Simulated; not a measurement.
Input file for the program: R-CAM-B3LYP/def2-TZVPPD on C2H2 (SMILES C#C). Files ending in .json are basis or fitting sets from the Basis Set Exchange.

Input:
```yaml
crystal:
  periodic: [false, false, false]
  atoms:
    - {symbol: C, position_ang: [-0.35763048, 0.50946882, 3.80432734]}
    - {symbol: C, position_ang: [0.34636870, -0.45511777, 3.72008459]}
    - {symbol: H, position_ang: [-0.98218368, 1.36615916, 3.88301038]}
    - {symbol: H, position_ang: [0.97101078, -1.31212242, 3.64506894]}
basis:
  gaussian:
    orbitals: def2-TZVPPD.json
hamiltonian:
  xc: {name: CAM-B3LYP}
scf: {lower_state_search: off}
```

The log:

```
WARN dft: RAYON_NUM_THREADS=1 ignored (pool sized by the plan → 1); use --threads N
Functional definition: CAM-B3LYP
these checks for a lower state are left out or cut short: stability, starts, cluster_reference, orbital_swaps, neighbouring_geometries, increment
integrals: 0.02 GiB planned
466 factors; their error is unknown
integrals: 0.05 GiB planned
164 factors; integrals over basis functions are off by at most 2.5e-5 eV
mean field: 0.26 GiB planned
mean field evaluation 1: about -2100.7552 eV, gradient 3.7e1 eV
mean field evaluation 2: about -2102.0289 eV, gradient 2.8e1 eV
mean field evaluation 4: about -2103.8478 eV, gradient 4.7e-2 eV
mean field evaluation 8: about -2103.8443 eV, gradient 7.7e-3 eV
mean field -2103.84430482 eV, -77.3148521652 hartree, gradient 5.4e-6 eV, S^2 0.000000; 0 other end points of the search recorded, 0 dependent functions left out
reference -2103.84439462 eV, -77.3148554653 hartree; 7, 7 occupied and 101, 101 virtual orbitals, 466 factors
Total energy: -2103.84439462 eV, -77.3148554653 hartree
Checks for a lower state left out: stability, starts, cluster_reference, orbital_swaps, neighbouring_geometries, increment
```

Self-consistency was reached.

Cost: about 0.6 core-seconds (a rough figure).
